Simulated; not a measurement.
Input file for the program: R-RI-MP2/aug-cc-pVTZ on CH2F2 (SMILES FCF) with ghost functions. Files ending in .json are basis or fitting sets from the Basis Set Exchange.

Input:
```yaml
crystal:
  periodic: [false, false, false]
  atoms:
    - {symbol: F, position_ang: [0.02989755, -1.11216262, 3.08486284]}
    - {symbol: C, position_ang: [0.28493594, 0.20142357, 3.36723849]}
    - {symbol: F, position_ang: [0.32677353, 0.34248939, 4.72225178]}
    - {symbol: H, position_ang: [-0.52937391, 0.80654702, 2.97105149]}
    - {symbol: H, position_ang: [1.25675916, 0.46397718, 2.95153279]}
basis:
  gaussian:
    orbitals: aug-cc-pVTZ
    fitting: {mean_field: def2-universal-JKFIT, correlation: aug-cc-pVTZ-RIFIT.json}
    ghost_atoms:
      - {symbol: C, position_ang: [0.08672985, -0.71236164, -0.22889416]}
      - {symbol: F, position_ang: [0.32033012, 0.51066980, 0.40338687]}
      - {symbol: H, position_ang: [-0.02825051, -1.47859878, 0.53634464]}
      - {symbol: H, position_ang: [-0.82289845, -0.62502595, -0.82320302]}
      - {symbol: H, position_ang: [0.93838050, -0.93642624, -0.87133675]}
magnetization: {spin_polarized: false}
correlation: {method: mp2, electrons: outside_noble_gas}
scf: {lower_state_search: off}
```

The log:

```
WARN dft: RAYON_NUM_THREADS=1 ignored (pool sized by the plan → 1); use --threads N
Functional definition: HF
these checks for a lower state are left out or cut short: stability, starts, cluster_reference, orbital_swaps, neighbouring_geometries, increment
integrals: 0.42 GiB planned
471 factors; integrals over basis functions are off by at most 9.4e-1 eV
mean field: 0.68 GiB planned
mean field evaluation 1: about -6474.7304 eV, gradient 2.9e1 eV
mean field evaluation 2: about -6475.8647 eV, gradient 1.7e1 eV
mean field evaluation 4: about -6476.2662 eV, gradient 4.2e-1 eV
mean field -6476.26709375 eV, -237.9984259237 hartree, gradient 6.1e-7 eV, S^2 0.000000; 0 other end points of the search recorded, 0 dependent functions left out
3 core orbitals not correlated
760 factors; their error is unknown
reference -6476.26709375 eV, -237.9984259237 hartree; 10, 10 occupied and 332, 332 virtual orbitals, 760 factors
second order -18.78556921 eV of doubles, -0.00000000 eV of singles
Total energy: -6495.05266296 eV, -238.6887828590 hartree
Checks for a lower state left out: stability, starts, cluster_reference, orbital_swaps, neighbouring_geometries, increment
```

The calculation finished and met its thresholds.

Cost: about 5 core-seconds (a rough figure).
